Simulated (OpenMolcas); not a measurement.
# HS (SMILES [SH]): a chain of runs

Wanted: a series of 9 runs (ROHF/3-21G, CASSCF(7,5)/3-21G, CASPT2(7,5)/3-21G, CASPT2[IPEA 0](7,5)/3-21G, SC-NEVPT2(7,5)/3-21G, PC-NEVPT2(7,5)/3-21G, MC-PDFT[tPBE](7,5)/3-21G, MRCI(7,5)/3-21G, and more) of HS. 

Program for the calculation: OpenMolcas 26.06.

### 1 The structure to begin with

The species is HS (2 atoms), meant as a doublet with charge 0. As SMILES, `[SH]`. The S1–H2 distance was set to 2.355 Å, away from the relaxed value.

### 2 The energy at ROHF/3-21G (run 1)

Input file step1.input:

```
&GATEWAY
 BASLIB=$CurrDir
 COORD
 2
 angstrom
 S        1.436422      -0.469532       0.738661
 H       -0.574560       0.187810      -0.295460
 BASIS=3-21G
 GROUP=NoSym

&SEWARD

&SCF
 UHF
 SPIN=2
 PRORBITALS=1 1

&RASSCF
 FILEORB=$Project.UnaOrb
 SPIN=2
 NACTEL=1 0 0
 INACTIVE=8
 RAS2=1
 OUTORBITALS=Canonical
 ORBLISTING=Nothing
```

The basis set 3-21G is read from a file made from the Basis Set Exchange's data (not shown).

Started as:

```console
export MOLCAS_MEM=1860
pymolcas step1.input > step1.log
```

What it wrote:

```text
--- Start Module: gateway ---
[...]
--- Stop Module: gateway /rc=_RC_ALL_IS_WELL_ ---
[...]
      Basis functions           15
[...]
--- Start Module: scf ---
[...]
       Convergence after  34 Iterations
[...]
::    Total SCF energy                               -396.0540997916
[...]
      Total spin, S                                     0.8561008540
[...]
--- Stop Module: scf /rc=_RC_ALL_IS_WELL_ ---
[...]
--- Start Module: rasscf ---
[...]
      Number of active orbitals                  1
[...]
      Spin quantum number                      0.5
[...]
      Active orbitals                            1
[...]
      Number of CSFs                             1
[...]
      Number of root(s) required                 1
[...]
      Convergence after 10 iterations
[...]
      printout of CI-coefficients larger than  0.05 for root  1
      energy=    -395.991020
      conf/sym  1     Coeff  Weight
             1  u   1.00000 1.00000
      Natural orbitals and occupation numbers for root  1
      sym 1:   1.000000
      ************************************************************************************************************************
      *                                                    Final results                                                     *
[...]
::    RASSCF root number  1 Total energy:   -395.99101980
[...]
      Total electronic charge=   17.000000
      Total            charge=   -0.000000
[...]
      Dipole Moment (debye):
      Origin of the operator (angstrom)=    1.3750   -0.4494    0.7071
                   X= -8.2875E-01               Y=  2.7090E-01               Z= -4.2618E-01           Total=  9.7049E-01
      Quadrupole Moment (debye*angstrom):
[...]
--- Stop Module: rasscf /rc=_RC_ALL_IS_WELL_ ---
[...]
```

Run time: 3.6 s. Hardware: 1 thread of Intel Xeon Platinum 8259CL at 2.50GHz (Skylake/Cascade Lake), shared host; peak memory 0.37 GiB.

### 3 The energy at CASSCF(7,5)/3-21G (run 2)

Input file step2.inp:

```
* HS CASSCF
>>> EXPORT MOLCAS_PRINT=2
&GATEWAY
BasLib = $CurrDir
Coord
2
angstrom
S        1.436422      -0.469532       0.738661
H       -0.574560       0.187810      -0.295460
Basis = 3-21G
Group = NoSym
&SEWARD
&RASSCF
FileOrb = $CurrDir/step1.RasOrb
Spin = 2
Nactel = 7 0 0
Inactive = 5
Ras2 = 5
OrbListing = Nothing
```

The basis set 3-21G is read from a file made from the Basis Set Exchange's data (not shown).

Started as:

```console
export MOLCAS_MEM=1860
pymolcas step2.inp > step2.log
```

What it wrote:

```text
--- Start Module: gateway ---
[...]
--- Stop Module: gateway /rc=_RC_ALL_IS_WELL_ ---
--- Start Module: seward ---
[...]
      Basis functions           15
--- Stop Module: seward /rc=_RC_ALL_IS_WELL_ ---
--- Start Module: rasscf ---
[...]
      Number of active orbitals                  5
[...]
      Spin quantum number                      0.5
[...]
      Active orbitals                            5
[...]
      Number of CSFs                            40
[...]
      Number of root(s) required                 1
[...]
      Convergence after  7 iterations
[...]
      printout of CI-coefficients larger than  0.05 for root  1
      energy=    -396.068111
      conf/sym  11111     Coeff  Weight
             1  222u0  -0.88083 0.77587
             8  2u2du   0.21668 0.04695
             9  2u2ud   0.12499 0.01562
            22  202u2  -0.40128 0.16103
      Natural orbitals and occupation numbers for root  1
      sym 1:   1.999321   1.615319   1.999750   1.000000   0.385610
      ************************************************************************************************************************
      *                                                    Final results                                                     *
[...]
::    RASSCF root number  1 Total energy:   -396.06811050
[...]
      Total electronic charge=   17.000000
      Total            charge=   -0.000000
[...]
      Dipole Moment (debye):
      Origin of the operator (angstrom)=    1.3750   -0.4494    0.7071
                   X= -2.6674E-01               Y=  8.7191E-02               Z= -1.3717E-01           Total=  3.1236E-01
      Quadrupole Moment (debye*angstrom):
[...]
--- Stop Module: rasscf /rc=_RC_ALL_IS_WELL_ ---
[...]
```

Run time: 2.1 s. Hardware: 1 thread of Intel Xeon Platinum 8259CL at 2.50GHz (Skylake/Cascade Lake), shared host; peak memory 0.37 GiB.

Runs 3 to 6 aren't shown in full; the table further down has their settings and results.

### 4 A single-point energy at MC-PDFT[tPBE](7,5)/3-21G (run 7)

Input file step7.inp:

```
* HS MC-PDFT

&GATEWAY
 BasLib = $CurrDir
 Coord
 2
 angstrom
 S        1.436422      -0.469532       0.738661
 H       -0.574560       0.187810      -0.295460
 Basis = 3-21G
 Group = NoSym

&SEWARD

&RASSCF
 FileOrb = $CurrDir/step2.RasOrb
 Spin = 2
 Nactel = 7 0 0
 Inactive = 5
 Ras2 = 5
 OrbListing = Nothing

&MCPDFT
 KSDFT = T:PBE
```

The basis set 3-21G is read from a file made from the Basis Set Exchange's data (not shown).

Started as:

```console
export MOLCAS_MEM=1860
pymolcas step7.inp > step7.log
```

What it wrote:

```text
--- Start Module: gateway ---
[...]
--- Stop Module: gateway /rc=_RC_ALL_IS_WELL_ ---
[...]
      Basis functions           15
[...]
--- Start Module: rasscf ---
[...]
      Number of active orbitals                  5
[...]
      Spin quantum number                      0.5
[...]
      Active orbitals                            5
[...]
      Number of CSFs                            40
[...]
      Number of root(s) required                 1
[...]
      Convergence after  4 iterations
[...]
      printout of CI-coefficients larger than  0.05 for root  1
      energy=    -396.068111
      conf/sym  11111     Coeff  Weight
             1  222u0  -0.88083 0.77587
             8  2u2du   0.21668 0.04695
             9  2u2ud   0.12499 0.01562
            22  202u2  -0.40128 0.16103
      Natural orbitals and occupation numbers for root  1
      sym 1:   1.999321   1.615319   1.999750   1.000000   0.385610
      ************************************************************************************************************************
      *                                                    Final results                                                     *
[...]
::    RASSCF root number  1 Total energy:   -396.06811050
[...]
      Total electronic charge=   17.000000
      Total            charge=   -0.000000
[...]
      Dipole Moment (debye):
      Origin of the operator (angstrom)=    1.3750   -0.4494    0.7071
                   X= -2.6674E-01               Y=  8.7191E-02               Z= -1.3717E-01           Total=  3.1236E-01
      Quadrupole Moment (debye*angstrom):
[...]
--- Stop Module: rasscf /rc=_RC_ALL_IS_WELL_ ---
--- Start Module: mcpdft ---
[...]
::    MCPDFT root number  1 Total energy:   -396.48022469
--- Stop Module: mcpdft /rc=_RC_ALL_IS_WELL_ ---
[...]
```

It took 2.4 s on 1 thread of Intel Xeon Platinum 8259CL at 2.50GHz (Skylake/Cascade Lake), shared host; peak memory 0.37 GiB.

Run 8 isn't shown in full; the table further down has it.

### 5 The energy at MRACPF(7,5)/3-21G (run 9)

Input file step9.inp:

```
* HS MR-ACPF

&GATEWAY
  BasLib = $CurrDir
  Coord
  2
  angstrom
  S        1.436422      -0.469532       0.738661
  H       -0.574560       0.187810      -0.295460
  Basis = 3-21G
  Group = NoSym

&SEWARD

&RASSCF
  FileOrb = $CurrDir/step2.RasOrb
  Spin = 2
  Nactel = 7 0 0
  Inactive = 5
  Ras2 = 5
  OrbListing = Nothing

&MOTRA
  LumOrb
  Frozen = 5

&GUGA
  Electrons = 7
  Spin = 2
  Inactive = 0
  Active = 5
  CIAll = 1

&MRCI
  ACPF
```

The basis set 3-21G is read from a file made from the Basis Set Exchange's data (not shown).

Started as:

```console
export MOLCAS_MEM=1860
pymolcas step9.inp > step9.log
```

What it wrote:

```text
--- Start Module: gateway ---
[...]
--- Stop Module: gateway /rc=_RC_ALL_IS_WELL_ ---
[...]
      Basis functions           15
[...]
      Number of active orbitals                  5
[...]
      Spin quantum number                      0.5
[...]
      Active orbitals                            5
[...]
      Number of CSFs                            40
[...]
      Number of root(s) required                 1
[...]
      Convergence after  4 iterations
[...]
      printout of CI-coefficients larger than  0.05 for root  1
      energy=    -396.068111
      conf/sym  11111     Coeff  Weight
             1  222u0  -0.88083 0.77587
             8  2u2du   0.21668 0.04695
             9  2u2ud   0.12499 0.01562
            22  202u2  -0.40128 0.16103
      Natural orbitals and occupation numbers for root  1
      sym 1:   1.999321   1.615319   1.999750   1.000000   0.385610
      ************************************************************************************************************************
      *                                                    Final results                                                     *
[...]
::    RASSCF root number  1 Total energy:   -396.06811050
[...]
      Dipole Moment (debye):
      Origin of the operator (angstrom)=    1.3750   -0.4494    0.7071
                   X= -2.6674E-01               Y=  8.7191E-02               Z= -1.3717E-01           Total=  3.1236E-01
      Quadrupole Moment (debye*angstrom):
[...]
--- Start Module: guga ---
[...]
       USE THE DEFAULT ACPF G-VALUE GFAC=  0.28571428571428570
[...]
    MR ACPF CALCULATION.
[...]
            REFERENCE CI ENERGY:  -396.06811050
[...]
        ACPF CORRELATION ENERGY:    -0.02822629
                    ACPF ENERGY:  -396.09633679
[...]
      Total electronic charge=   17.000000
      Total            charge=   -0.000000
[...]
  ACPF State   1     Total energy:   -396.09633679
[...]
```

It took 2.3 s on 1 thread of Intel Xeon Platinum 8259CL at 2.50GHz (Skylake/Cascade Lake), shared host; peak memory 0.37 GiB.

### 6 All runs side by side

| run | level | active rule | inactive | energy (Eh) | dipole moment (D) of the reference | wall time |
| --- | --- | --- | --- | --- | --- | --- |
| 1 | ROHF/3-21G | – | – | -395.991020 | 0.97 | 3.6 s |
| 2 | CASSCF(7,5)/3-21G | full valence | 5 | -396.068110 | 0.31 | 2.1 s |
| 3 | CASPT2(7,5)/3-21G | full valence | 5 | -396.091214 | 0.31 | 2.2 s |
| 4 | CASPT2[IPEA 0](7,5)/3-21G | full valence | 5 | -396.092089 | 0.31 | 2.1 s |
| 5 | SC-NEVPT2(7,5)/3-21G | full valence | 5 | -396.087698 | 0.31 | 2.1 s |
| 6 | PC-NEVPT2(7,5)/3-21G | full valence | 5 | -396.087936 | 0.31 | 2.1 s |
| 7 | MC-PDFT[tPBE](7,5)/3-21G | full valence | 5 | -396.480225 | 0.31 | 2.4 s |
| 8 | MRCI(7,5)/3-21G | full valence | 5 | -396.096030 | 0.31 | 2.4 s |
| 9 | MRACPF(7,5)/3-21G | full valence | 5 | -396.096337 | 0.31 | 2.3 s |

### 7 Summary of results

| quantity | value |
| --- | --- |
| run 9, MRACPF(7,5)/3-21G: total energy | -396.09634 Eh |
| run 9, MRACPF(7,5)/3-21G: dipole moment (CASSCF density) | 0.31 D |

**Reading.** Below the ROHF energy at the same shape and in the same basis (3-21G): CASSCF(7,5) -77.1 mEh; CASPT2(7,5) -100.2 mEh; CASPT2[IPEA 0](7,5) -101.1 mEh; SC-NEVPT2(7,5) -96.7 mEh; PC-NEVPT2(7,5) -96.9 mEh; MRCI(7,5) -105.0 mEh. Active-space methods hold only the correlation inside their space unless a perturbation or CI step follows. All runs together took 21 s, the longest 3.6 s.
